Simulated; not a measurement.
Input file:

```yaml
crystal:
  periodic: [false, false, false]
  atoms:
    - {symbol: Ga, position_ang: [0.000000, 0.000000, 0.000000]}
    - {symbol: O, position_ang: [0.000000, 0.000000, -1.685649]}
    - {symbol: O, position_ang: [0.000000, 0.000000, 1.685649]}
basis:
  gaussian: {orbitals: cc-pVDZ}
total_charge: 1
magnetization: {spin_polarized: true, initial_magnetization: 2}
correlation: {method: ccsd_t, electrons: outside_noble_gas, diis_vectors: 2}
```

```sh
$ dft run in.yaml --threads 1 --pin off --events-out ev --progress --plain --max-ram 2393MiB
```

Output:

```
582 factors; integrals over basis functions are off by at most 4.8e-4 eV
mean field evaluation 1: about -56387.0238 eV, gradient 3.4e1 eV
mean field evaluation 2: about -56387.0379 eV, gradient 3.4e1 eV
mean field evaluation 4: about -56393.2077 eV, gradient 3.9e0 eV
mean field evaluation 8: about -56393.7107 eV, gradient 2.9e-1 eV
mean field evaluation 16: about -56393.7129 eV, gradient 7.9e-4 eV
mean field evaluation 32: about -56390.4859 eV, gradient 2.7e1 eV
mean field evaluation 64: about -56393.7129 eV, gradient 1.3e-5 eV
mean field evaluation 96: about -56396.9581 eV, gradient 1.5e0 eV
mean field evaluation 128: about -56391.4330 eV, gradient 1.3e1 eV
mean field evaluation 160: about -56391.8682 eV, gradient 2.8e0 eV
mean field evaluation 192: about -56396.9761 eV, gradient 4.4e-2 eV
mean field evaluation 224: about -56391.7203 eV, gradient 1.9e-3 eV
mean field evaluation 256: about -56391.7203 eV, gradient 3.0e-2 eV
mean field evaluation 288: about -56390.6853 eV, gradient 1.1e-1 eV
mean field evaluation 320: about -56392.8312 eV, gradient 2.0e-1 eV
mean field evaluation 352: about -56388.7814 eV, gradient 1.6e-1 eV
mean field evaluation 384: about -56393.3326 eV, gradient 2.1e-1 eV
mean field evaluation 416: about -56389.5368 eV, gradient 2.4e1 eV
mean field evaluation 448: about -56389.1795 eV, gradient 2.1e-2 eV
mean field evaluation 480: about -56388.0444 eV, gradient 1.5e-2 eV
mean field evaluation 512: about -56396.9266 eV, gradient 2.6e-2 eV
mean field evaluation 544: about -56396.9050 eV, gradient 1.4e0 eV
mean field evaluation 576: about -56388.0469 eV, gradient 4.7e0 eV
mean field evaluation 608: about -56396.9251 eV, gradient 1.4e-2 eV
mean field evaluation 640: about -56391.6541 eV, gradient 8.0e0 eV
mean field evaluation 672: about -56393.3148 eV, gradient 8.3e0 eV
mean field evaluation 704: about -56390.6867 eV, gradient 1.1e-1 eV
mean field evaluation 736: about -56393.7086 eV, gradient 3.6e-1 eV
mean field evaluation 768: about -56388.0444 eV, gradient 5.4e-4 eV
mean field -56396.97617576 eV, -2072.5506472156 hartree, gradient 2.1e-6 eV, S^2 2.016554; 14 other end points of the search recorded, 0 dependent functions left out
determinant -56396.97617576 eV, -2072.5506472156 hartree, with singles and doubles -56406.41955875 eV, -2072.8976851398 hartree
determinant -56396.92508022 eV, -2072.5487694894 hartree, with singles and doubles -56406.32342834 eV, -2072.8941524122 hartree
determinant -56393.71289242 eV, -2072.4307237650 hartree, with singles and doubles -56405.48173734 eV, -2072.8632208384 hartree
determinant -56390.68546218 eV, -2072.3194677555 hartree, with singles and doubles -56400.16595352 eV, -2072.6678693861 hartree
determinant -56396.97617576 eV, -2072.5506472156 hartree, with singles and doubles -56406.42650892 eV, -2072.8979405537 hartree
determinant -56396.92508022 eV, -2072.5487694894 hartree, with singles and doubles -56406.32763983 eV, -2072.8943071818 hartree
16 core orbitals not correlated, not the lowest: weight in the atoms' cores, before any rotation towards them, 0.532 or more for the frozen orbitals, at most 0.460 for the correlated occupied ones
reference -56396.97617576 eV, -2072.5506472156 hartree; 8, 6 occupied and 31, 33 virtual orbitals, 582 factors
second order -8.80182907 eV of doubles, -0.00000000 eV of singles
cycle   1  -9.45032615 eV  change    7.0e-6 eV  update   2.6e-6
perturbative correction -0.23426703 eV, -0.0086091545 hartree
Total energy: -56406.66076894 eV, -2072.9065494505 hartree
```

Ran on 1 thread of Arm Neoverse V1, shared host: 17 s wall, 0.17 GiB peak host memory.
